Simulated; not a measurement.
Working through a single point from an input written key by key of C₃H₄N, SMILES C[CH]C#N

Program: the program's Python interface.

Run as a notebook:

```python
import dft as az
```

```python
deck = {
    "crystal": {
        "periodic": [False, False, False],
        "atoms": [
            {"symbol": "C", "position_ang": [-0.8917, 0.3183, -0.0044]},
            {"symbol": "C", "position_ang": [0.1831, -0.7168, 0.2937]},
            {"symbol": "C", "position_ang": [1.5189, -0.1161, 0.2148]},
            {"symbol": "N", "position_ang": [2.573, 0.3574, 0.1528]},
            {"symbol": "H", "position_ang": [-0.8386, 1.1487, 0.7315]},
            {"symbol": "H", "position_ang": [-1.8908, -0.1589, 0.0724]},
            {"symbol": "H", "position_ang": [-0.7663, 0.724, -1.0314]},
            {"symbol": "H", "position_ang": [0.1124, -1.5566, -0.4294]},
        ],
    },
    "magnetization": {"spin_polarized": True, "initial_magnetization": 1},
    "basis": {"gaussian": {"orbitals": "def2-SVP"}},
    "hamiltonian": {"xc": "pbe0"},
}
session = az.Session.from_dict(deck)
rep = session.plan(threads=1).execute().report
```

    

```python
print("reference energy %16.6f eV" % rep["reference_energy_ev"])
print("total energy     %16.6f eV" % rep["free_energy_ev"])
print("occupied orbitals outside the frozen core (up, down):", rep["n_occupied"], " frozen:", rep["n_frozen"], " virtual:", rep["n_virtual"])
symbols = ["C", "C", "C", "N", "H", "H", "H", "H"]
state = rep["mean_field"]["state"]
print(f"mean field: {state['energy']['hartree']:.7f} Ha, <S^2> = {abs(state['spin_squared']):.4f}, stability: {state.get('stability', {}).get('kind')}")
```

    reference energy     -4654.731994 eV
    total energy         -4654.731994 eV
    occupied orbitals outside the frozen core (up, down): [15, 14]  frozen: 0  virtual: [61, 62]
    mean field: -171.0582457 Ha, <S^2> = 0.7627, stability: minimum

Notes:
- Total energies depend on the basis set; only differences at equal settings carry meaning.
- The geometry is a force-field or estimated start, not a minimum of this method, and the basis set is short of its limit.
- The species is open-shell (spin multiplicity 2).
- It ran for 2.7 s on 1 thread of Arm Neoverse V1 (shared host), peak memory 0.2 GiB.

(Lines on the test bed's own set-up are left out of the output.)
